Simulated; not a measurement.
Input:
A basis named .json is the Basis Set Exchange file of that set.

Input:
```yaml
crystal:
  periodic: [false, false, false]
  atoms:
    - {symbol: Te, position_ang: [0.00000000, 0.00000000, 0.00000000]}
basis:
  gaussian:
    orbitals: def2-TZVPPD.json
total_charge: 1
magnetization: {spin_polarized: true, initial_magnetization: 3}
correlation: {method: ccsd_t, electrons: outside_noble_gas}
scf: {lower_state_search: full}
```

Which total energy does the run end on?

-266.80000 Eh (CCSD(T)/def2-TZVPPD). The basis has 59 functions.
